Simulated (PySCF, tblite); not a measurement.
# C₄H₆: changes of charge, part 2 of 2

tblite 0.8.0 and PySCF 2.14.0. Atoms count from 0. Earlier steps stand in the parts before.

### Step 11. Harmonic vibrations (C4H6+ (doublet), [CH2][C+]=CC): PBE0-D3(BJ)/def2-SVP

What the job is given:

```
{"job": {"xc": "PBE0", "basis": "def2-SVP", "d3": "d3bj", "grid": 2, "kind": "hessian"}, "charge": 1, "multiplicity": 2}
C      2.108490     0.294587    -0.176103
C      0.869213    -0.119660    -0.207114
C     -0.396598    -0.558550    -0.239582
C     -1.574533     0.144379     0.301329
H      2.583153     0.599657     0.770582
H      2.715795     0.350136    -1.094126
H     -0.549345    -1.540003    -0.722894
H     -2.295715     0.281349    -0.528384
H     -2.091792    -0.517892     1.019464
H     -1.340213     1.107462     0.768156
```

The program printed:

```text
coarse grid: 8064 points
cycle   1  E = -155.2959229344  dE =  5.857e-01  |g| = 1.713e-01  |ddm| = 2.269e+00
cycle   2  E = -155.2864428617  dE =  9.480e-03  |g| = 2.308e-01  |ddm| = 4.879e-01
cycle   3  E = -155.3147498614  dE = -2.831e-02  |g| = 3.658e-02  |ddm| = 2.216e-01
cycle   4  E = -155.3153352188  dE = -5.854e-04  |g| = 2.343e-02  |ddm| = 5.507e-02
cycle   5  E = -155.3156526192  dE = -3.174e-04  |g| = 4.727e-03  |ddm| = 2.299e-02
cycle   6  E = -155.3156666081  dE = -1.399e-05  |g| = 3.557e-03  |ddm| = 7.801e-03
cycle   7  E = -155.3156760821  dE = -9.474e-06  |g| = 7.755e-04  |ddm| = 4.410e-03
final grid: 77064 points
cycle   8  E = -155.3396419750  dE = -1.453e-05  |g| = 3.551e-03  |ddm| = 1.203e-02
cycle   9  E = -155.3396435769  dE = -1.602e-06  |g| = 3.281e-03  |ddm| = 6.286e-03
cycle  10  E = -155.3396494807  dE = -5.904e-06  |g| = 2.993e-04  |ddm| = 2.990e-03
cycle  11  E = -155.3396495886  dE = -1.079e-07  |g| = 1.494e-04  |ddm| = 4.428e-04
cycle  12  E = -155.3396496894  dE = -1.008e-07  |g| = 1.121e-04  |ddm| = 6.241e-04
cycle  13  E = -155.3396497288  dE = -3.945e-08  |g| = 7.364e-05  |ddm| = 5.200e-04
cycle  14  E = -155.3396497363  dE = -7.472e-09  |g| = 1.726e-05  |ddm| = 1.989e-04
cycle  15  E = -155.3396497368  dE = -4.903e-10  |g| = 8.147e-06  |ddm| = 6.038e-05
cycle  16  E = -155.3396497369  dE = -5.264e-11  |g| = 3.696e-06  |ddm| = 1.378e-05
converged SCF energy = -155.3396497369

mode    cm-1
  1     140.3
  2     184.8
  3     306.1
  4     495.6
  5     509.7
  6     828.3
  7     853.7
  8     872.5
  9     921.4
 10     968.0
 11    1059.0
 12    1155.5
 13    1282.2
 14    1303.2
 15    1379.8
 16    1399.3
 17    1459.4
 18    1735.1
 19    3022.4
 20    3097.5
 21    3099.1
 22    3118.9
 23    3197.2
 24    3215.8
ZPE 212.964  H(298)-E 229.402  G(298)-E 139.800 kJ/mol  S 300.53 J/(mol K)
```

Run time: 2.3 min. Hardware: 1 thread of Arm Neoverse V1, shared host; peak memory 1.5 GiB.

Zero-point energy 212.96 kJ/mol (xTB gave 204.40).

### Step 12. Single point (C4H6): wB97X-D3(BJ)/ma-def2-TZVP

Geometry: PBE0-D3(BJ)/def2-SVP, that of another charge or spin state.

The job, as its differences from that of step 11:

```diff
@@ -1,2 +1,2 @@
-{"job": {"xc": "PBE0", "basis": "def2-SVP", "d3": "d3bj", "grid": 2, "kind": "hessian"}, "charge": 1, "multiplicity": 2}
+{"job": {"kind": "sp", "xc": "wB97X", "basis": "ma-def2-TZVP", "d3": "d3bj", "grid": 2}, "charge": 0, "multiplicity": 1}
 C      2.108490     0.294587    -0.176103
```

The program printed:

```text
coarse grid: 8064 points
cycle   1  E = -156.0854563347  dE =  4.436e-01  |g| = 1.914e-01  |ddm| = 2.362e+00
cycle   2  E = -156.0975430062  dE = -1.209e-02  |g| = 7.072e-02  |ddm| = 3.919e-01
cycle   3  E = -156.0988609628  dE = -1.318e-03  |g| = 3.102e-02  |ddm| = 1.279e-01
cycle   4  E = -156.0991404168  dE = -2.795e-04  |g| = 8.804e-03  |ddm| = 4.940e-02
cycle   5  E = -156.0991647791  dE = -2.436e-05  |g| = 3.578e-03  |ddm| = 1.278e-02
cycle   6  E = -156.0991702845  dE = -5.505e-06  |g| = 7.563e-04  |ddm| = 6.940e-03
final grid: 77064 points
cycle   7  E = -156.0864116795  dE = -2.680e-05  |g| = 2.013e-03  |ddm| = 7.738e-02
cycle   8  E = -156.0864124105  dE = -7.310e-07  |g| = 1.158e-03  |ddm| = 4.323e-03
cycle   9  E = -156.0864127192  dE = -3.086e-07  |g| = 2.374e-04  |ddm| = 1.050e-03
cycle  10  E = -156.0864127387  dE = -1.957e-08  |g| = 1.076e-04  |ddm| = 4.178e-04
cycle  11  E = -156.0864127439  dE = -5.175e-09  |g| = 4.660e-05  |ddm| = 1.465e-04
converged SCF energy = -156.0864127439
```

It took 5.2 s on 1 thread of Arm Neoverse V1, shared host; peak memory 0.61 GiB.

### Step 13. Single point (C₄H₆+ (doublet), [CH2][C+]=CC): wB97X-D3(BJ)/ma-def2-TZVP

Geometry: PBE0-D3(BJ)/def2-SVP.

The job, as its differences from that of step 12:

```diff
@@ -1,2 +1,2 @@
-{"job": {"kind": "sp", "xc": "wB97X", "basis": "ma-def2-TZVP", "d3": "d3bj", "grid": 2}, "charge": 0, "multiplicity": 1}
+{"job": {"kind": "sp", "xc": "wB97X", "basis": "ma-def2-TZVP", "d3": "d3bj", "grid": 2}, "charge": 1, "multiplicity": 2}
 C      2.108490     0.294587    -0.176103
```

The program printed:

```text
final grid: 77064 points
cycle   1  E = -155.7604692378  dE = -2.693e-02  |g| = 1.610e-01  |ddm| = 4.915e-01
cycle   2  E = -155.7660972520  dE = -5.628e-03  |g| = 1.250e-01  |ddm| = 2.381e-01
cycle   3  E = -155.7739758800  dE = -7.879e-03  |g| = 1.995e-02  |ddm| = 1.187e-01
cycle   4  E = -155.7742048500  dE = -2.290e-04  |g| = 5.006e-03  |ddm| = 1.536e-02
cycle   5  E = -155.7742695371  dE = -6.469e-05  |g| = 2.156e-03  |ddm| = 1.552e-02
cycle   6  E = -155.7742769939  dE = -7.457e-06  |g| = 1.077e-03  |ddm| = 3.239e-03
cycle   7  E = -155.7742797277  dE = -2.734e-06  |g| = 4.848e-04  |ddm| = 2.279e-03
cycle   8  E = -155.7742804141  dE = -6.863e-07  |g| = 2.607e-04  |ddm| = 1.102e-03
cycle   9  E = -155.7742807846  dE = -3.705e-07  |g| = 1.635e-04  |ddm| = 8.931e-04
cycle  10  E = -155.7742809505  dE = -1.659e-07  |g| = 8.937e-05  |ddm| = 6.183e-04
cycle  11  E = -155.7742810066  dE = -5.603e-08  |g| = 4.610e-05  |ddm| = 4.003e-04
cycle  12  E = -155.7742810211  dE = -1.451e-08  |g| = 2.321e-05  |ddm| = 2.242e-04
cycle  13  E = -155.7742810236  dE = -2.525e-09  |g| = 1.810e-05  |ddm| = 6.864e-05
converged SCF energy = -155.7742810236
```

Run time: 13 s. Hardware: 1 thread of Arm Neoverse V1, shared host; peak memory 0.66 GiB.

### Step 14. Single point (C₄H₆): wB97X-D3(BJ)/ma-def2-TZVP in acetonitrile

Geometry: PBE0-D3(BJ)/def2-SVP.

What the job is given:

```
{"job": {"kind": "sp", "xc": "wB97X", "basis": "ma-def2-TZVP", "d3": "d3bj", "grid": 2, "solvent": "acetonitrile"}, "charge": 0, "multiplicity": 1}
C      2.090957     0.285342    -0.138391
C      0.863904    -0.168774    -0.166111
C     -0.366326    -0.619739    -0.191787
C     -1.580575     0.151195     0.233330
H      2.725127     0.158878     0.746186
H      2.525476     0.806347    -0.998835
H     -0.523599    -1.645033    -0.553883
H     -2.297109     0.244274    -0.599224
H     -2.106075    -0.365734     1.053050
H     -1.315989     1.161038     0.575555
```

The program printed:

```text
final grid: 77064 points
cycle   1  E = -156.1117064782  dE = -2.813e-04  |g| = 1.110e-02  |ddm| = 1.937e-01
cycle   2  E = -156.1117381733  dE = -3.170e-05  |g| = 7.990e-03  |ddm| = 5.489e-02
cycle   3  E = -156.1117543372  dE = -1.616e-05  |g| = 1.777e-03  |ddm| = 1.127e-02
cycle   4  E = -156.1117560238  dE = -1.687e-06  |g| = 7.512e-04  |ddm| = 8.789e-03
cycle   5  E = -156.1117563020  dE = -2.782e-07  |g| = 1.080e-04  |ddm| = 3.295e-03
cycle   6  E = -156.1117563124  dE = -1.046e-08  |g| = 3.663e-05  |ddm| = 7.533e-04
cycle   7  E = -156.1117563134  dE = -9.696e-10  |g| = 2.168e-05  |ddm| = 1.769e-04
converged SCF energy = -156.1117563134
```

It took 5.2 s on 1 thread of Arm Neoverse V1, shared host; peak memory 0.66 GiB.

### Step 15. Single point (C4H6+ (doublet), [CH2][C+]=CC): wB97X-D3(BJ)/ma-def2-TZVP in acetonitrile

Geometry: PBE0-D3(BJ)/def2-SVP.

What the job is given:

```
{"job": {"kind": "sp", "xc": "wB97X", "basis": "ma-def2-TZVP", "d3": "d3bj", "grid": 2, "solvent": "acetonitrile"}, "charge": 1, "multiplicity": 2}
C      2.108490     0.294587    -0.176103
C      0.869213    -0.119660    -0.207114
C     -0.396598    -0.558550    -0.239582
C     -1.574533     0.144379     0.301329
H      2.583153     0.599657     0.770582
H      2.715795     0.350136    -1.094126
H     -0.549345    -1.540003    -0.722894
H     -2.295715     0.281349    -0.528384
H     -2.091792    -0.517892     1.019464
H     -1.340213     1.107462     0.768156
```

The program printed:

```text
final grid: 77064 points
cycle   1  E = -155.8663642401  dE = -3.578e-04  |g| = 6.756e-03  |ddm| = 1.750e-01
cycle   2  E = -155.8663964887  dE = -3.225e-05  |g| = 4.559e-03  |ddm| = 3.881e-02
cycle   3  E = -155.8664085586  dE = -1.207e-05  |g| = 1.378e-03  |ddm| = 7.669e-03
cycle   4  E = -155.8664115454  dE = -2.987e-06  |g| = 4.901e-04  |ddm| = 6.909e-03
cycle   5  E = -155.8664121587  dE = -6.134e-07  |g| = 2.833e-04  |ddm| = 1.296e-03
cycle   6  E = -155.8664124947  dE = -3.359e-07  |g| = 1.284e-04  |ddm| = 9.938e-04
cycle   7  E = -155.8664125757  dE = -8.101e-08  |g| = 6.722e-05  |ddm| = 5.502e-04
cycle   8  E = -155.8664125904  dE = -1.474e-08  |g| = 3.075e-05  |ddm| = 2.049e-04
cycle   9  E = -155.8664125949  dE = -4.437e-09  |g| = 1.492e-05  |ddm| = 1.238e-04
converged SCF energy = -155.8664125949
```

Run time: 9.7 s. Hardware: 1 thread of Arm Neoverse V1, shared host; peak memory 0.66 GiB.

### Step 16. Changes of charge: wB97X-D3(BJ)/ma-def2-TZVP

This step combines the energies above: geometries from PBE0-D3(BJ)/def2-SVP, zero-point and thermal terms from PBE0-D3(BJ)/def2-SVP.

What the job is given:

```
{"job": {"kind": "rx", "dirs": [1], "geom": {"xc": "PBE0", "basis": "def2-SVP", "d3": "d3bj", "grid": 1}, "hess": 1, "level": {"xc": "wB97X", "basis": "ma-def2-TZVP", "d3": "d3bj", "solvents": ["acetonitrile"]}}, "charge": 0, "multiplicity": 1}
C      2.090957     0.285342    -0.138391
C      0.863904    -0.168774    -0.166111
C     -0.366326    -0.619739    -0.191787
C     -1.580575     0.151195     0.233330
H      2.725127     0.158878     0.746186
H      2.525476     0.806347    -0.998835
H     -0.523599    -1.645033    -0.553883
H     -2.297109     0.244274    -0.599224
H     -2.106075    -0.365734     1.053050
H     -1.315989     1.161038     0.575555
```

Output (the driver's rows laid out field by field):

```text
ionisation and electron attachment, wB97X-D3(BJ)/ma-def2-TZVP // PBE0-D3(BJ)/def2-SVP

row 1
  change                  oxidation
  charge                  1
  multiplicity            2
  vertical_ev             9.4658
  vertical_s2             0.753
  formula                 C4H6
  smiles                  [CH2][C+]=CC
  kept                    yes
  pieces                  1
  point_group             C1
  adiabatic_electronic_ev 9.0923
  adiabatic_ev            9.0143
  free_energy_ev          8.9893
  s2                      0.762
  bonds_moved             1 2 1.311 1.34; 2 3 1.5 1.475; 0 5 1.096 1.102; 0 4 1.096 1.102
  spin_on                 2 C 0.35; 1 C 0.294; 0 C 0.243
  charge_moved            2 C 0.213; 1 C 0.18; 0 C 0.175; 5 H 0.092
  vertical_back_ev        8.4935
  relaxation_parent_ev    0.5988
  relaxation_ion_ev       0.3734
  reorganisation_ev       0.9722
  solution                solvent acetonitrile, absolute_potential_v 6.5731, solvation_parent_kj -8.77, solvation_ion_kj -241.89
```

It took 4.8 min on 1 thread of Arm Neoverse V1, shared host; peak memory 0.66 GiB.

Energy taken up on oxidation, or given off on reduction (eV; adiabatic with zero-point energy):

```
                    change       product  vertical  adiabatic  free energy  reorganisation  ⟨S²⟩
oxidation (multiplicity 2)  [CH2][C+]=CC      9.47       9.01         8.99            0.97  0.76
```

On oxidation to multiplicity 2 charge changes most on C2 (+0.21 e), C1 (+0.18 e), C0 (+0.17 e); the spin sits on C2 (0.35), C1 (0.29), C0 (0.24); the bond C1–C2 goes from 1.311 to 1.340 Å; the absolute potential is 6.57 V in acetonitrile.

### Step 17. Results

The summary covers parts 1 to 2.

| quantity | value |
| --- | --- |
| strongest single infrared mode (GFN2-xTB) | 2101 cm⁻¹, 87 km/mol |
| zero-point energy (GFN2-xTB) | 51.5 kcal/mol |
| point group | Cs |
| rotational constants (main isotopes) | 34.61, 4.17, 3.91 GHz |
| ionisation energy (wB97X-D3(BJ)/ma-def2-TZVP) | vertical 9.47 eV, adiabatic 9.01 eV |

What this shows: No mode is imaginary among the 24: a minimum at this level. The strongest single mode, at 2101 cm⁻¹, moves mainly C1. GFN2-xTB is a fitted tight-binding method: band positions and strengths are rough. Its intensities can rank the bands wrongly. The optimisation took 2 steps and gained 0.041 eV; among the close pairs (by a distance rule), C0–H4 changed most, from 1.079 to 1.096 Å (PBE0/def2-SVP). At wB97X-D3(BJ)/ma-def2-TZVP, relaxation with the zero-point term after oxidation moves the energy taken up from 9.47 eV (vertical) to 9.01 eV (adiabatic, with zero-point energy).
